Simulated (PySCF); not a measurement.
# U-r2SCAN/cc-pV(D+d)Z run of C3H3F (SMILES C=C[C]F)

What is the vertical ionisation energy of C3H3F at U-r2SCAN/cc-pV(D+d)Z? The job is set up through a Python script.

The results are computed with PySCF 2.14.0.

### 1 The molecule

C3H3F has 7 atoms, charge 0, and is taken as a triplet. SMILES: `C=C[C]F`. Geometry: relaxed at GFN2-xTB.

Bond lengths: C1–C2 1.381 Å, C2–C3 1.354 Å, C3–F4 1.321 Å, C1–H5 1.074 Å, C1–H6 1.074 Å, C2–H7 1.081 Å. Angles: C1–C2–C3 125.0°, C2–C3–F4 129.5°, C1–C2–H7 119.1°, C3–C2–H7 115.9°, C2–C1–H5 121.2°, C2–C1–H6 120.2°, H5–C1–H6 118.6°.

### 2 The energy at U-r2SCAN/cc-pV(D+d)Z

Input file job.py:

```python
from pyscf import gto, dft

molecule = gto.Mole()
molecule.atom = [
    ('C', (-0.055490, 0.877360, -0.361910)),
    ('C', (0.214470, -0.103660, 0.571450)),
    ('C', (0.010420, -1.429420, 0.386220)),
    ('F', (-0.467430, -2.066430, -0.667960)),
    ('H', (-0.459790, 0.631190, -1.326290)),
    ('H', (0.137690, 1.908930, -0.133130)),
    ('H', (0.620120, 0.182030, 1.531620)),
]
molecule.spin = 2
molecule.basis = 'cc-pv(d+d)z'
molecule.max_memory = 1860
molecule.verbose = 4
molecule.build()

mf = dft.UKS(molecule)
mf.xc = 'r2scan'
mf.grids.level = 4
mf.conv_tol = 1e-10
mf.kernel()
if not mf.converged:
    mf = mf.newton().run(mf.mo_coeff, mf.mo_occ)

energy = mf.e_tot
print('E(%s) = %.9f' % ('R2SCAN', energy))
```

Launch:

```sh
$ OMP_NUM_THREADS=1 python job.py
```

Output:

```text
PySCF version 2.14.0

[... 59 lines left out ...]
WARN: HOMO -0.184873304412084 >= LUMO -0.214627543478859
[... 5 lines left out ...]
WARN: HOMO -0.136646582973025 >= LUMO -0.14518541998379
[... 50 lines left out ...]
converged SCF energy = -215.719576727854  <S^2> = 2.0494165  2S+1 = 3.0327654
E(R2SCAN) = -215.719576728
```

It took 38 s on 1 thread of Arm Neoverse V1, shared host; peak memory 0.43 GiB.

### 3 The doublet cation at the same level

Input file calc.py:

```python
from pyscf import gto, dft

mol = gto.Mole()
mol.atom = [
    ('C', (-0.055490, 0.877360, -0.361910)),
    ('C', (0.214470, -0.103660, 0.571450)),
    ('C', (0.010420, -1.429420, 0.386220)),
    ('F', (-0.467430, -2.066430, -0.667960)),
    ('H', (-0.459790, 0.631190, -1.326290)),
    ('H', (0.137690, 1.908930, -0.133130)),
    ('H', (0.620120, 0.182030, 1.531620)),
]
mol.spin = 1
mol.verbose = 3
mol.charge = 1
mol.max_memory = 1860
mol.basis = 'cc-pv(d+d)z'
mol.build()

mf = dft.UKS(mol, xc='r2scan')
mf.grids.level = 4
mf.conv_tol = 1e-10
mf.kernel()
if not mf.converged:
    mf = mf.newton().run(mf.mo_coeff, mf.mo_occ)

e_final = mf.e_tot
print('E = %.10f Eh' % e_final)
```

Launch:

```sh
$ OMP_NUM_THREADS=1 python calc.py
```

Output:

```text
WARN: HOMO -0.21462754347886 >= LUMO -0.214627543478859

converged SCF energy = -215.413807006758  <S^2> = 0.77321268  2S+1 = 2.0230795
E = -215.4138070068 Eh
```

It took 44 s on 1 thread of Arm Neoverse V1, shared host; peak memory 0.43 GiB.

### 4 What came out

At U-r2SCAN/cc-pV(D+d)Z:

| quantity | value |
| --- | --- |
| triplet C3H3F: total energy | -215.71958 Eh |
| triplet C3H3F: dipole moment | 0.97 D |
| triplet C3H3F: HOMO energy (highest over α and β) | -4.95 eV |
| triplet C3H3F: LUMO energy (lowest over α and β) | -2.43 eV |
| triplet C3H3F: ⟨S²⟩ | 2.049 |
| doublet cation: total energy | -215.41381 Eh |
| doublet cation: HOMO energy (highest over α and β) | -14.19 eV |
| doublet cation: LUMO energy (lowest over α and β) | -11.48 eV |
| doublet cation: ⟨S²⟩ | 0.773 |
| vertical ionisation energy (to the doublet cation) | 8.320 eV |

What this shows: The vertical ionisation energy comes to 8.32 eV (803 kJ/mol). Mulliken charges (doublet cation) run from -0.06 on C2 to +0.37 on C3; they depend strongly on the basis.
